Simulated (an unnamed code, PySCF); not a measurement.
System: aminoborane, sum formula BNH4, charge 0, multiplicity 1. 
Coordinates optimised at B3LYP-D3(BJ)/def2-TZVP (unnamed code):
```xyz
6

B     -0.7766     0.0323    -0.0041
N      0.6098    -0.0254     0.0032
H     -1.3984    -0.9854    -0.0254
H     -1.3119     1.0982     0.0110
H      1.1972     0.7922     0.0209
H      1.1274    -0.8889    -0.0085
```


Wanted: enthalpy of formation at 298 K (from the atomisation energy, B3LYP-D3(BJ)/def2-TZVP harmonic zero-point and thermal terms from PySCF, and the atoms' enthalpies of formation in the G2/97 table, which holds older values for B and Si; no spin-orbit terms, and no core term in the frozen-core levels), in kJ/mol. Cores are frozen in the correlated levels unless marked. Open shells are spin-unrestricted. No spin-orbit coupling. No relativistic terms. FCI takes restricted orbitals. The coupled-cluster limit lacks core correlation, which all-electron functionals hold. CBS marks a two-point X^-3 extrapolation of the correlation energy; Hartree-Fock from the larger set.

```csv
level,program,enthalpy of formation at 298 K (kJ/mol)
HF/cc-pVDZ,unnamed code,493.6
BP86-D3(BJ)/def2-TZVPD,PySCF + dftd3,-151.7
TPSS-D4/def2-TZVPD,PySCF + dftd4,-108.0
PBE0-D3(BJ)/def2-TZVP,unnamed code + dftd3,-77.4
```

Question: What does CCSD(T)/CBS(def2-TZVPPD,def2-QZVPPD) (unnamed code) give?

Answer: -71.8 kJ/mol
